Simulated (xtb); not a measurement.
# GFN2-xTB run of B2H4F− (SMILES B[BH2-]F)

Aim: the vertical ionisation energy of B2H4F− at GFN2-xTB, from 2 runs. 

The calculation is run with xtb 6.7.1 later snapshot.

### 1 Starting point

B2H4F− has 7 atoms, charge -1, and is taken as a singlet. As SMILES, `B[BH2-]F`. Geometry: relaxed at GFN2-xTB.

Bond lengths: B1–B2 1.681 Å, B2–F3 1.482 Å, B1–H4 1.197 Å, B1–H5 1.194 Å, B2–H6 1.236 Å, B2–H7 1.237 Å. Angles: B1–B2–F3 115.0°, B1–B2–H6 111.7°, B1–B2–H7 111.7°, F3–B2–H6 105.7°, F3–B2–H7 105.6°, B2–B1–H4 120.9°, B2–B1–H5 127.4°, H6–B2–H7 106.6°, H4–B1–H5 111.7°.

### 2 Energy and one-electron properties at GFN2-xTB

File xcontrol:

```
$cube
   step=0.5
$write
   density=true
$end
```

File struc.xyz:

```xyz
7

B     -0.557490    -0.547080    -0.606600
B      0.368860     0.392230     0.434760
F      1.833710     0.217080     0.299000
H     -1.752900    -0.488230    -0.588920
H     -0.165490    -1.324120    -1.424330
H      0.111990     0.150390     1.619360
H      0.161310     1.599740     0.266740
```

On the command line:

```sh
xtb struc.xyz --sp -I xcontrol --chrg -1 -P 1 > out.txt
```

The log of the run:

```text
* xtb version 6.7.1
   ID    Z sym.   atoms
    1    5 B      1, 2
    2    9 F      3
    3    1 H      4-7

           -------------------------------------------------
          |                Calculation Setup                |
           -------------------------------------------------

          program call               : xtb struc.xyz --sp -I xcontrol --chrg -1 -P 1
          coordinate file            : struc.xyz
          omp threads                :                     1

           -------------------------------------------------
          |                 G F N 2 - x T B                 |
           -------------------------------------------------

      * Hamiltonian:
        H0-scaling (s, p, d)           1.850000    2.230000    2.230000
        zeta-weighting                 0.500000
      * Dispersion:
        s8                             2.700000
        a1                             0.520000
        a2                             5.000000
        s9                             5.000000
      * Repulsion:
        kExp                           1.500000    1.000000
        rExp                           1.000000
      * Coulomb:
        alpha                          2.000000
        third order                    shell-resolved
        anisotropic                    true
        a3                             3.000000
        a5                             4.000000
        cn-shift                       1.200000
        cn-exp                         4.000000
        max-rad                        5.000000

          ...................................................
          :                      SETUP                      :
          :.................................................:
          :  # basis functions                  16          :
          :  # atomic orbitals                  16          :
          :  # shells                           10          :
          :  # electrons                        18          :
          :  max. iterations                   250          :
          :  Hamiltonian                  GFN2-xTB          :
          :  restarted?                      false          :
          :  GBSA solvation                  false          :
          :  PC potential                    false          :
          :  electronic temp.          300.0000000     K    :
          :  accuracy                    1.0000000          :
          :  -> integral cutoff          0.2500000E+02      :
          :  -> integral neglect         0.1000000E-07      :
          :  -> SCF convergence          0.1000000E-05 Eh   :
          :  -> wf. convergence          0.1000000E-03 e    :
          :  Broyden damping             0.4000000          :
          :  net charge                         -1          :
          :  unpaired electrons                  0          :
          ...................................................

 iter      E             dE          RMSdq      gap      omega  full diag
   1     -9.1765975 -0.917660E+01  0.125E+01    3.15       0.0  T
   2     -9.4801193 -0.303522E+00  0.807E+00    2.17       1.0  T
   3     -9.4884855 -0.836619E-02  0.379E+00    2.36       1.0  T
   4     -9.4896639 -0.117837E-02  0.798E-01    2.60       1.0  T
   5     -9.4906565 -0.992652E-03  0.408E-01    2.52       1.0  T
   6     -9.4907224 -0.659217E-04  0.362E-01    2.57       1.0  T
   7     -9.4914083 -0.685898E-03  0.133E-01    2.55       1.0  T
   8     -9.4915014 -0.930447E-04  0.306E-02    2.57       1.2  T
   9     -9.4915049 -0.354586E-05  0.353E-03    2.57      10.7  T
  10     -9.4915049 -0.108194E-07  0.252E-03    2.57      15.0  T
  11     -9.4915050 -0.377046E-07  0.279E-04    2.57     135.3  T
  12     -9.4915050 -0.421485E-09  0.228E-05    2.57    1654.3  T

   *** convergence criteria satisfied after 12 iterations ***

         #    Occupation            Energy/Eh            Energy/eV
      -------------------------------------------------------------
         1        2.0000           -0.4919020             -13.3853
       ...           ...                  ...                  ...
         3        2.0000           -0.2562015              -6.9716
         4        2.0000           -0.2310647              -6.2876
         5        2.0000           -0.2148933              -5.8475
         6        2.0000           -0.2101909              -5.7196
         7        2.0000           -0.2024587              -5.5092
         8        2.0000           -0.1619884              -4.4079
         9        2.0000           -0.1275629              -3.4712 (HOMO)
        10                         -0.0332677              -0.9053 (LUMO)
        11                          0.3264303               8.8826
        12                          0.4661452              12.6845
        13                          0.5193988              14.1336
        14                          0.5456379              14.8476
       ...                                ...                  ...
        16                          0.6624481              18.0261
      -------------------------------------------------------------
                  HL-Gap            0.0942952 Eh            2.5659 eV
             Fermi-level           -0.0804153 Eh           -2.1882 eV

 SCC (total)                   0 d,  0 h,  0 min,  0.003 sec
 SCC setup                      ...        0 min,  0.000 sec (  2.528%)
 Dispersion                     ...        0 min,  0.000 sec (  0.861%)
 classical contributions        ...        0 min,  0.000 sec (  0.239%)
 integral evaluation            ...        0 min,  0.000 sec ( 10.065%)
 iterations                     ...        0 min,  0.002 sec ( 62.214%)
 molecular gradient             ...        0 min,  0.001 sec ( 21.050%)
 printout                       ...        0 min,  0.000 sec (  2.659%)

         :::::::::::::::::::::::::::::::::::::::::::::::::::::
         ::                     SUMMARY                     ::
         :::::::::::::::::::::::::::::::::::::::::::::::::::::
         :: total energy              -9.448711316660 Eh    ::
         :: gradient norm              0.000756537565 Eh/a0 ::
         :: HOMO-LUMO gap              2.565902607116 eV    ::
         ::.................................................::
         :: SCC energy                -9.491504655210 Eh    ::
         :: -> isotropic ES            0.193973837858 Eh    ::
         :: -> anisotropic ES          0.013134614833 Eh    ::
         :: -> anisotropic XC         -0.002898954362 Eh    ::
         :: -> dispersion             -0.003692834983 Eh    ::
         :: repulsion energy           0.042793338550 Eh    ::
         :: add. restraining           0.000000000000 Eh    ::
         :: total charge              -1.000000000000 e     ::
         :::::::::::::::::::::::::::::::::::::::::::::::::::::

           -------------------------------------------------
          |                Property Printout                |
           -------------------------------------------------

    * Orbital Energies and Occupations

         #    Occupation            Energy/Eh            Energy/eV
      -------------------------------------------------------------
         1        2.0000           -0.4919020             -13.3853
         2        2.0000           -0.2890493              -7.8654
         3        2.0000           -0.2562015              -6.9716
         4        2.0000           -0.2310647              -6.2876
         5        2.0000           -0.2148933              -5.8475
         6        2.0000           -0.2101909              -5.7196
         7        2.0000           -0.2024587              -5.5092
         8        2.0000           -0.1619884              -4.4079
         9        2.0000           -0.1275629              -3.4712 (HOMO)
        10                         -0.0332677              -0.9053 (LUMO)
        11                          0.3264303               8.8826
        12                          0.4661452              12.6845
        13                          0.5193988              14.1336
        14                          0.5456379              14.8476
        15                          0.5493900              14.9497
        16                          0.6624481              18.0261
      -------------------------------------------------------------
                  HL-Gap            0.0942952 Eh            2.5659 eV
             Fermi-level           -0.0804153 Eh           -2.1882 eV

     #   Z          covCN         q      C6AA      α(0)
     1   5          2.812     0.186    18.467     7.180
     2   5          3.474     0.228    17.883     7.034
     3   9          0.714    -0.509    14.989     4.572
     4   1          0.928    -0.220    12.459     5.519
     5   1          0.929    -0.204    11.128     5.216
     6   1          0.904    -0.240    14.447     5.947
     7   1          0.903    -0.241    14.474     5.952

 Mol. C6AA /au·bohr⁶  :        712.925825
 Mol. C8AA /au·bohr⁸  :      14259.551469
 Mol. α(0) /au        :         41.420179

Wiberg/Mayer (AO) data.
largest (>0.10) Wiberg bond orders for each atom

 ---------------------------------------------------------------------------
     #   Z sym  total        # sym  WBO       # sym  WBO       # sym  WBO
 ---------------------------------------------------------------------------
     1   5      3.052 --     2      1.028     5      0.952     4      0.946
     2   5      3.519 --     1      1.028     6      0.874     7      0.873
                             3      0.740
     3   9      0.777 --     2      0.740
     4   1      0.952 --     1      0.946
     5   1      0.958 --     1      0.952
     6   1      0.942 --     2      0.874
     7   1      0.942 --     2      0.873
 ---------------------------------------------------------------------------

Topologies differ in total number of bonds
Writing topology from bond orders to xtbtopo.mol

molecular dipole:
                 x           y           z       tot (Debye)
 q only:       -1.133      -0.314      -0.376
   full:       -1.287      -0.431      -0.508       3.683
molecular quadrupole (traceless):
                xx          xy          yy          xz          yz          zz
 q only:       -4.628      -2.208       2.601      -2.726      -2.903       2.027
  q+dip:       -5.608      -1.465       2.984      -1.938      -1.773       2.624
   full:       -5.735      -1.654       3.148      -2.200      -3.100       2.587

 cube_pthr     :   0.050
 cube_step     :   0.500
 cube_boundoffset     :   3.000
 non-zero P (%):  65.441   nmat:      89
 Grid Boundaries (x y z) :
   6.4652096919777478        6.0230704706003033        6.0601468971653567
  -6.3125009238471694       -5.5022241561324172       -5.6915936110806324
 Total # of points       14976
 writing density.cub
 N    (numint) : 12.920
cpu  time for cube

           -------------------------------------------------
          | TOTAL ENERGY               -9.448711316660 Eh   |
          | GRADIENT NORM               0.000756537565 Eh/α |
          | HOMO-LUMO GAP               2.565902607116 eV   |
           -------------------------------------------------

------------------------------------------------------------------------
------------------------------------------------------------------------
 total:
 * wall-time:     0 d,  0 h,  0 min,  0.163 sec
 *  cpu-time:     0 d,  0 h,  0 min,  0.162 sec
 * ratio c/w:     0.999 speedup
 SCF:
 * wall-time:     0 d,  0 h,  0 min,  0.003 sec
 *  cpu-time:     0 d,  0 h,  0 min,  0.003 sec
 * ratio c/w:     1.000 speedup
```

Standard error:

```text
normal termination of xtb
```

It took 0.18 s on 1 thread of Arm Neoverse N1, shared host.

Atomic charges (e):

| atom | Mulliken |
| --- | --- |
| B1 | +0.186 |
| B2 | +0.228 |
| F3 | -0.509 |
| H4 | -0.220 |
| H5 | -0.204 |
| H6 | -0.240 |
| H7 | -0.241 |

(Continued in part 2 of 2.)
